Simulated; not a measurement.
Spin states of carbonyl sulfide, started from a rough parent molecule geometry. Each multiplicity (1, 3) was relaxed separately, from its own r2SCANh/def2-TZVP geometry; that of the singlet:

```xyz
3

O     -1.2875     0.0216    -0.0255
C     -0.1340     0.0023    -0.0027
S      1.4215    -0.0239     0.0282
```

Charge 0. Energies are electronic, without zero-point terms. Runs at multiplicity 5 are not shown (unconverged, doubtful or too high), so this orders the listed states alone. The multiplicity alone is fixed; the spatial state is the one that the search reached.

What spin state does frozen-core CCSD(T)/def2-TZVP (restricted for the singlet, unrestricted otherwise) prefer here?

Singlet < triplet. The singlet lies lowest; the triplet follows 76.2 kcal/mol above it.

```json
[
 {"state": "singlet", "ΔE (kcal/mol)": "0.0", "<S²> of the reference": "0.00", "point group": "C∞v", "bonding": "same bonds", "Hessian": "minimum"},
 {"state": "triplet", "ΔE (kcal/mol)": "76.2", "<S²> of the reference": "2.03", "point group": "Cs", "bonding": "same bonds", "Hessian": "minimum"}
]
```

- singlet: Bonds (Å): O1–C2 1.161, C2–S3 1.569; angles (°): O1–C2–S3 180.0.
- triplet: Bond lengths (Å): O1–C2 1.179, C2–S3 1.814; angles (°): O1–C2–S3 123.1.
